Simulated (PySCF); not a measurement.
C₂H₃N₃.
Atom-mapped SMILES: `[cH:1]1[cH:2][nH:3][n:4][n:5]1` (hydrogens: H6 on C1; H7 on C2; H8 on N3)

Method: PBE0-D3(BJ)/def2-SVP geometry optimisation, gas phase (PySCF); density fitting, grid level 1; the optimiser is geomeTRIC in internal coordinates, started from a GFN2-xTB structure.

Step 0: E = -6579.1504 eV
```
atom  x, y, z in Å  |  force x, y, z in eV/Å
C1     -1.0608    0.2335    0.0524    0.544   0.108  -0.084
C2      0.2062    0.7053   -0.1971   -0.071  -0.260   0.075
N3      0.9945   -0.3788   -0.0149   -0.766   0.334  -0.005
N4      0.2565   -1.4325    0.3199    0.976  -0.877   0.113
N5     -0.9654   -1.0747    0.3618   -0.546  -0.175   0.100
H6     -2.0027    0.7396    0.0291   -0.585   0.380  -0.033
H7      0.5844    1.6664   -0.4724    0.254   0.620  -0.177
H8      1.9964   -0.4494   -0.1034    0.193  -0.130   0.010
```

Task: Estimate the geometry and energy of step 1. (The exact step hangs on the optimiser's Hessian estimate; all steps are aligned on step 0, rigid shifts and turns removed.)

Result: E = -6579.1806 eV, largest force 0.263 eV/Å
```
atom  x, y, z in Å  |  force x, y, z in eV/Å
C1     -1.0594    0.2305    0.0531   -0.151   0.034   0.009
C2      0.2049    0.7119   -0.1982    0.039   0.084  -0.026
N3      0.9841   -0.3750   -0.0149    0.244  -0.097   0.000
N4      0.2750   -1.4467    0.3217   -0.183   0.072   0.000
N5     -0.9648   -1.0858    0.3647    0.079  -0.071   0.009
H6     -2.0173    0.7484    0.0278    0.058  -0.026   0.000
H7      0.5950    1.6879   -0.4783   -0.020  -0.055   0.016
H8      1.9915   -0.4618   -0.1005   -0.066   0.059  -0.007
```

The energy changes by -0.0302 eV. The first-order estimate −F·Δx gives -0.0703 eV and the mean of the old and new forces, exact on a quadratic surface, -0.0305 eV. The step makes an angle of 39° with the force vector and moves no atom by more than 0.025 Å.

The cost below is that of the whole optimisation. Hardware: Arm Neoverse V1, one thread, no GPU, shared host with 32 logical CPUs at a one-minute load of 30. Cost: 15 s, 0.37 GiB resident at most.
